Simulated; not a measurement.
System: CH2F2, charge 0, singlet. CH2F2 (SMILES FCF).
B3LYP-D3(BJ)/def2-TZVP minimum from the program:
```
C
F 1 1.3618
F 1 1.3618 2 108.56
H 1 1.0913 2 108.69 3 -118.06
H 1 1.0913 4 113.42 3 -121.01
```
Charge 0, spin multiplicity 1.

Total energies in hartree. Radicals and triplets start from unrestricted determinants; spin-orbit coupling is neglected. Correlated methods leave the cores frozen. No relativity. Where a partner has so few electrons that a lower coupled-cluster level is exact, that level stands in.

```tsv
species	HF/cc-pVTZ	CCSD(T)/cc-pVTZ	HF/cc-pVQZ	CCSD(T)/cc-pVQZ	CCSDT(Q)/cc-pVTZ
1: CH2F2 (difluoromethane, SMILES FCF)	-237.99426	-238.69921	-238.01390	-238.77622	-238.70020
2: C (triplet)	-37.69157	-37.78076	-37.69331	-37.78654	-37.78126
3: F (doublet)	-99.40552	-99.62036	-99.41377	-99.65026	-99.62061
4: H (doublet)	-0.49981	-0.49981	-0.49995	-0.49995	-0.49981
```

Q: Work out the enthalpy of formation at 298 K (by atomisation, with harmonic B3LYP-D3(BJ) thermal terms and the atoms' measured values of the G2/97 table; no spin-orbit terms) in kcal/mol: take Hartree-Fock from cc-pVQZ, extrapolate the CCSD(T) correlation energy as X^-3 (X = 3, 4), and add CCSDT(Q) - CCSD(T) in cc-pVTZ. The further terms named in the bracket sum to +0.52404 hartree. 1 hartree = 627.51 kcal/mol.

A: 
Species 1: correlation (64·(-0.76232) - 27·(-0.70495))/37 = -0.80418; step -0.00099; E1 = -238.01390 + (-0.80418) + (-0.00099) = -238.81907
Species 2: correlation (64·(-0.09323) - 27·(-0.08919))/37 = -0.09618; step -0.00050; E2 = -37.69331 + (-0.09618) + (-0.00050) = -37.78999
Species 3: correlation (64·(-0.23649) - 27·(-0.21484))/37 = -0.25229; step -0.00025; E3 = -99.41377 + (-0.25229) + (-0.00025) = -99.66631
Species 4: correlation (64·(0.00000) - 27·(0.00000))/37 = 0.00000; step +0.00000; E4 = -0.49995 + (0.00000) + (+0.00000) = -0.49995
+1·E1 -1·E2 -2·E3 -2·E4 +0.52404 = -0.17252 hartree = -108.3 kcal/mol. Measured: -107.8 kcal/mol, -451.0 kJ/mol (Active Thermochemical Tables 1.112 (ions: stationary electron), as tabulated in the package chemicals); atomic spin-orbit terms, which the calculations lack, would raise the computed values. The composite differs from it by -0.5 kcal/mol; core, relativistic and spin-orbit terms are not in it.
